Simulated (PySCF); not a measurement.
**C2H2Cl2 (trans-1,2-dichloroethylene) at 4 levels**

Aim: a comparison of 4 runs (HF/STO-3G, HF/3-21G, B3LYP/6-31G*, SCS-MP2/def2-SVPD) of C2H2Cl2 (trans-1,2-dichloroethylene). The job is set up through a Python script.

The calculation is run with PySCF 2.14.0.

1 further run of the same task is left out (set aside as unsound or not needed). Runs told in other sessions of the task aren't counted.

## (1) Starting point

C2H2Cl2 has 6 atoms, charge 0, and is taken as a singlet. SMILES: `Cl/C=C/Cl`. The coordinates come from a GFN2-xTB relaxation.

Bond lengths: Cl1–C2 1.713 Å, C2–C3 1.324 Å, C3–Cl4 1.712 Å, C2–H5 1.078 Å, C3–H6 1.079 Å. Angles: Cl1–C2–C3 121.4°, C2–C3–Cl4 121.5°, Cl1–C2–H5 114.7°, C3–C2–H5 123.9°, C2–C3–H6 123.8°, Cl4–C3–H6 114.7°.

## (2) A single-point energy at HF/STO-3G (run 1)

Contents of run.py:

```python
from pyscf import gto, scf

mol = gto.Mole()
mol.atom = '''
Cl   1.724330  -0.267400   1.227460
C    0.613450  -0.236580  -0.075860
C   -0.613700   0.235980   0.074770
Cl  -1.726040   0.268860  -1.226520
H    0.998250  -0.625760  -1.005100
H   -0.996290   0.624890   1.005260
'''
mol.verbose = 3
mol.max_memory = 1860
mol.basis = 'sto-3g'
mol.build()

mf = scf.RHF(mol)
mf.conv_tol = 1e-10
mf.kernel()
if not mf.converged:
    mf = mf.newton().run(mf.mo_coeff, mf.mo_occ)

e_final = mf.e_tot
print('E(%s) = %.9f' % ('HF', e_final))
```

Launch:

```console
$ OMP_NUM_THREADS=1 python run.py
```

What it wrote:

```text
converged SCF energy = -985.072409254563
E(HF) = -985.072409255
```

Run time: 0.59 s. Hardware: 1 thread of Arm Neoverse V2, shared host; peak memory 0.1 GiB.

## (3) The energy at HF/3-21G (run 2)

Contents of input.py:

```python
# trans-1,2-dichloroethylene
from pyscf import gto

mol = gto.Mole()
mol.atom = [
    ('Cl', (1.724330, -0.267400, 1.227460)),
    ('C', (0.613450, -0.236580, -0.075860)),
    ('C', (-0.613700, 0.235980, 0.074770)),
    ('Cl', (-1.726040, 0.268860, -1.226520)),
    ('H', (0.998250, -0.625760, -1.005100)),
    ('H', (-0.996290, 0.624890, 1.005260)),
]
mol.spin = 0
mol.verbose = 4
mol.basis = '3-21g'
mol.max_memory = 1860
mol.build()

mf = mol.RHF()
mf.conv_tol = 1e-10
mf.kernel()
if not mf.converged:
    mf = mf.newton().run(mf.mo_coeff, mf.mo_occ)

energy = mf.e_tot
print('Final energy', energy)
```

Launch:

```console
$ OMP_NUM_THREADS=1 python input.py
```

What it wrote:

```text
PySCF version 2.14.0

[... 58 lines left out ...]
converged SCF energy = -991.01215666278
Final energy -991.01215666278
```

Run time: 0.75 s. Hardware: 1 thread of Arm Neoverse V2, shared host; peak memory 0.12 GiB.

## (4) A single-point energy at B3LYP/6-31G(d) (spherical functions) (run 3)

Contents of run.py:

```python
from pyscf import gto, dft

mol = gto.M(
    atom=[
    ('Cl', (1.724330, -0.267400, 1.227460)),
    ('C', (0.613450, -0.236580, -0.075860)),
    ('C', (-0.613700, 0.235980, 0.074770)),
    ('Cl', (-1.726040, 0.268860, -1.226520)),
    ('H', (0.998250, -0.625760, -1.005100)),
    ('H', (-0.996290, 0.624890, 1.005260)),
],
    verbose=3,
    max_memory=1860,
    basis='6-31g*',
    spin=0,
)

mf = dft.RKS(mol)
mf.xc = 'b3lyp'
mf.grids.level = 5
mf.conv_tol = 1e-10
mf.kernel()
if not mf.converged:
    mf = mf.newton().run(mf.mo_coeff, mf.mo_occ)

etot = mf.e_tot
print('E(%s) = %.9f' % ('B3LYP', etot))
```

Launch:

```console
$ OMP_NUM_THREADS=1 python run.py
```

What it wrote:

```text
converged SCF energy = -997.769040252275
E(B3LYP) = -997.769040252
```

Wall time 11 s (1 thread of Arm Neoverse V2, shared host); peak memory 0.36 GiB.

## (5) A single-point energy at SCS-MP2/def2-SVPD (run 4)

Contents of calc.py:

```python
from pyscf import gto, scf, mp

system = gto.M(
    atom='''
Cl     3.258511    -0.505313     2.319563
C      1.159252    -0.447071    -0.143355
C     -1.159725     0.445938     0.141295
Cl    -3.261743     0.508072    -2.317787
H      1.886419    -1.182515    -1.899364
H     -1.882715     1.180871     1.899666
''',
    verbose=3,
    unit='bohr',
    max_memory=1860,
    basis='def2-svpd',
)

mf = scf.RHF(system)
mf.conv_tol = 1e-10
mf.kernel()
if not mf.converged:
    mf = mf.newton().run(mf.mo_coeff, mf.mo_occ)

pt = mp.MP2(mf, frozen=12).run()
energy = mf.e_tot + 1.2 * pt.e_corr_os + pt.e_corr_ss / 3
print('E = %.10f Eh' % energy)
```

Launch:

```console
$ OMP_NUM_THREADS=1 python calc.py
```

What it wrote:

```text
converged SCF energy = -995.530795166002
E(RMP2) = -996.096121913006  E_corr = -0.565326747004265
E(SCS-RMP2) = -996.081438568777  E_corr = -0.550643402774738
E = -996.0814385688 Eh
```

Wall time 2.7 s (1 thread of Arm Neoverse V2, shared host); peak memory 0.31 GiB.

## (6) Overview of the runs

| run | level | integration grid | frozen core orbitals | energy (Eh) | dipole moment (D) of the reference | HOMO energy (eV) | LUMO energy (eV) | wall time |
| --- | --- | --- | --- | --- | --- | --- | --- | --- |
| 1 | HF/STO-3G | – | – | -985.072409 | 0.00 | -8.88 | 6.83 | 0.59 s |
| 2 | HF/3-21G | – | – | -991.012157 | 0.00 | -10.20 | 3.60 | 0.75 s |
| 3 | B3LYP/6-31G* (spherical functions) | 5 | – | -997.769040 | 0.00 | -6.97 | -0.44 | 11 s |
| 4 | SCS-MP2/def2-SVPD | – | 12 | -996.081439 | 0.00 | -10.05 | 2.88 | 2.7 s |

## (7) Outcome

```
                                           quantity          value
                                run 4: total energy  -996.08144 Eh
        run 4: dipole moment (Hartree–Fock density)         0.00 D
         run 4: HOMO energy (Hartree–Fock orbitals)      -10.05 eV
         run 4: LUMO energy (Hartree–Fock orbitals)        2.88 eV
       run 4: HOMO–LUMO gap (Hartree–Fock orbitals)       12.93 eV
run 4: correlation energy (12 core orbitals frozen)     -550.6 mEh
```

**Reading.** Over runs 1, 2, 3 the HOMO–LUMO gap runs from 6.53 eV (B3LYP/6-31G*) to 15.72 eV (HF/STO-3G). The two ends differ in method and basis. In run 1 the basis is minimal, so the values are rough. All runs together took 15 s, the longest 11 s.
